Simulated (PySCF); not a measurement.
Compound: C₄H₈O.
Atom-mapped SMILES: `[CH3:1][CH:2]([CH3:3])[CH:4]=[O:5]`

The computed photoelectron lines, unassigned: C 1s: 290.73 (area 2), 291.15 (area 1), 293.45 (area 1) eV; O 1s: 538.10 eV.

Method: delta-SCF UKS SCAN, pcX-2 on the ionised atom, pcseg-1 elsewhere, spin-free X2C in PySCF. Geometry: PBE0-D3(BJ)/def2-SVP, one conformer, isolated molecule.

(1) Order the carbon atoms by C 1s binding energy.

Results:

(1) 290.73 eV: C1/C3 (methyl carbon); 291.15 eV: C2 (sp3 carbon next to a carbonyl); 293.45 eV: C4 (aldehyde carbon). The listed C 1s values span 2.72 eV, from C1/C3 (bonded to C and 3 H) to C4 (bonded to O (double bond), C and H).

Bonded neighbours of each site: C1/C3: C and 3 H; C2: 3 C and H; C4: O (double bond), C and H; O5: C (double bond).

**Question.** What is the longest wavelength that can ionise C 1s of C1/C3 vertically?

**Answer.** λ = hc/E = 12398.42 eV Å / 290.73 eV = 42.646 Å.

Topologically equivalent atoms share the value of their first member; where this conformer doesn't relate them by symmetry, their own values could differ.

The values belong to the conformer `[CH3:1][CH:2]([CH3:3])[CH:4]=[O:5]`: C1–C2–C4–O5 0°.

Timing: the PySCF run behind this (13 atoms in its input) took 26 s on one thread (processor not recorded).
